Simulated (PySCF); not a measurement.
# SiH3F (SMILES F[SiH3]) at CCSDT/STO-3G

What is the energy change on altering one bond length of SiH3F at CCSDT/STO-3G? The job is set up through a Python script.

Program for the calculation: PySCF 2.14.0.

9 further runs of the same task are left out: 3 that didn't finish, 6 set aside as unsound or not needed.

### 1 The system as given

SiH3F: 5 atoms, total charge 0, spin state singlet. SMILES: `F[SiH3]`. The shape is that of a PBE0-D4/def2-TZVP optimisation.

Bond lengths: F1–Si2 1.600 Å, Si2–H3 1.482 Å, Si2–H4 1.482 Å, Si2–H5 1.482 Å. Angles: F1–Si2–H3 108.3°, F1–Si2–H4 108.3°, F1–Si2–H5 108.3°, H3–Si2–H4 110.6°, H3–Si2–H5 110.6°, H4–Si2–H5 110.6°.

### 2 The energy at CCSDT/STO-3G

input.py

```python
from pyscf import gto, cc

system = gto.M(
    atom=[
    ('F', (-1.274600, 0.162800, 0.858000)),
    ('Si', (0.043300, -0.019300, -0.030700)),
    ('H', (-0.367800, -0.192600, -1.443700)),
    ('H', (0.768600, -1.217900, 0.451600)),
    ('H', (0.880500, 1.193400, 0.123400)),
],
    spin=0,
    max_memory=1860,
    verbose=3,
    basis='sto-3g',
)

myscf = system.RHF()
myscf.conv_tol = 1e-10
myscf.kernel()
if not myscf.converged:
    myscf = myscf.newton().run(myscf.mo_coeff, myscf.mo_occ)

mycc = cc.CCSDT(myscf, frozen=6)
mycc.kernel()
energy = mycc.e_tot
print(f'total energy: {energy:.8f} hartree')
```

Run with:

```console
$ OMP_NUM_THREADS=1 python input.py
```

Standard output:

```text
converged SCF energy = -385.385473818314
_make_eris_incore_RCCSDT

WARN: A large `blksize` is being used, which may cause large memory consumption
      for storing contraction intermediates. If memory is sufficient, consider using
      `pyscf.cc.rccsdt_highm.RCCSDT` instead.

RCCSDT converged
E(RCCSDT) = -385.4658465880878   E_corr = -0.08037276977331732
E_corr(same-spin) = -0.00470088378618385
E_corr(oppo-spin) = -0.0756718859871335
total energy: -385.46584659 hartree
```

Run time: 1.4 s. Hardware: 1 thread of Arm Neoverse N1, shared host; peak memory 0.12 GiB.

### 3 The distorted shape

run.py

```python
from pyscf import gto, cc

mol = gto.Mole()
mol.atom = [
    ('F', (-1.442050, -0.079755, 0.827178)),
    ('Si', (-0.124150, -0.261855, -0.061522)),
    ('H', (-0.535250, -0.435155, -1.474522)),
    ('H', (0.601150, -1.460455, 0.420778)),
    ('H', (0.880500, 1.193400, 0.123400)),
]
mol.verbose = 3
mol.basis = 'sto-3g'
mol.max_memory = 1860
mol.charge = 0
mol.build()

calc0 = mol.RHF()
calc0.conv_tol = 1e-10
calc0.kernel()
if not calc0.converged:
    calc0 = calc0.newton().run(calc0.mo_coeff, calc0.mo_occ)

mycc = cc.CCSDT(calc0, frozen=6)
mycc.kernel()
energy = mycc.e_tot
print('E = %.10f Eh' % energy)
```

Run with:

```console
$ OMP_NUM_THREADS=1 python run.py
```

Standard output:

```text
converged SCF energy = -385.341042671795
_make_eris_incore_RCCSDT

WARN: A large `blksize` is being used, which may cause large memory consumption
      for storing contraction intermediates. If memory is sufficient, consider using
      `pyscf.cc.rccsdt_highm.RCCSDT` instead.

RCCSDT converged
E(RCCSDT) = -385.4335687264568   E_corr = -0.0925260546617005
E_corr(same-spin) = -0.0052447349513009
E_corr(oppo-spin) = -0.0872813197103996
E = -385.4335687265 Eh
```

Run time: 1.5 s. Hardware: 1 thread of Arm Neoverse N1, shared host; peak memory 0.12 GiB.

### 4 Results

At CCSDT/STO-3G, 6 core orbitals frozen:

| quantity | value |
| --- | --- |
| first shape: total energy | -385.46585 Eh |
| first shape: dipole moment (Hartree–Fock density) | 1.04 D |
| first shape: HOMO energy (Hartree–Fock orbitals) | -10.43 eV |
| first shape: LUMO energy (Hartree–Fock orbitals) | 13.48 eV |
| first shape: HOMO–LUMO gap (Hartree–Fock orbitals) | 23.91 eV |
| first shape: correlation energy (6 core orbitals frozen) | -80.4 mEh |
| first shape: T1 diagnostic | 0.008 |
| distorted shape: total energy | -385.43357 Eh |
| distorted shape: dipole moment (Hartree–Fock density) | 0.97 D |
| distorted shape: HOMO energy (Hartree–Fock orbitals) | -9.48 eV |
| distorted shape: LUMO energy (Hartree–Fock orbitals) | 10.11 eV |
| distorted shape: HOMO–LUMO gap (Hartree–Fock orbitals) | 19.59 eV |
| distorted shape: correlation energy (6 core orbitals frozen) | -92.5 mEh |
| distorted shape: T1 diagnostic | 0.009 |
| energy change with the Si2–H5 bond stretched from 1.482 to 1.778 Å | 0.878 eV |

**Reading.** With the Si2–H5 bond stretched from 1.482 to 1.778 Å the energy rises by 0.88 eV (84.7 kJ/mol). The first shape isn't relaxed at this level, so the change isn't measured from a minimum. The minimal basis adds a large error of its own.
